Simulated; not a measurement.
## SrZrN2 (R-3m, No. 166; cell taken from a computed entry)

These are PBE0 (PAW) values and carry that method's errors.

Numerical settings: plane-wave cutoff 460 eV, 8×8×8 k mesh, Fermi–Dirac smearing 0.01 eV, scalar-relativistic PAW data made under PBE.

Cell (relaxed with PBEsol):

```cif
data_N2SrZr
_chemical_formula_sum 'Sr1 Zr1 N2'
_space_group_name_H-M_alt 'P 1'
_space_group_IT_number 1
_cell_length_a 6.18040
_cell_length_b 6.18040
_cell_length_c 6.18040
_cell_angle_alpha 31.417
_cell_angle_beta 31.417
_cell_angle_gamma 31.417
loop_
_space_group_symop_operation_xyz
  'x, y, z'
loop_
_atom_site_label
_atom_site_type_symbol
_atom_site_fract_x
_atom_site_fract_y
_atom_site_fract_z
_atom_site_occupancy
Sr1 Sr 0.00000 0.00000 0.00000 1
Zr1 Zr 0.50000 0.50000 0.50000 1
N1 N 0.76633 0.76633 0.76633 1
N2 N 0.23367 0.23367 0.23367 1
```

```json
{
 "band_gap": "1.80 eV (on the SCF k mesh)",
 "smallest_direct_gap_on_the_k_points_sampled": "2.35 eV",
 "Γ–Γ gap": "4.25 eV"
}
```

Note: cell and atoms aren't relaxed at this level (largest force component 0.07 eV/Å, pressure 2.2 GPa).

Spin–orbit coupling is not included.

Static lattice: no zero-point or thermal effects.
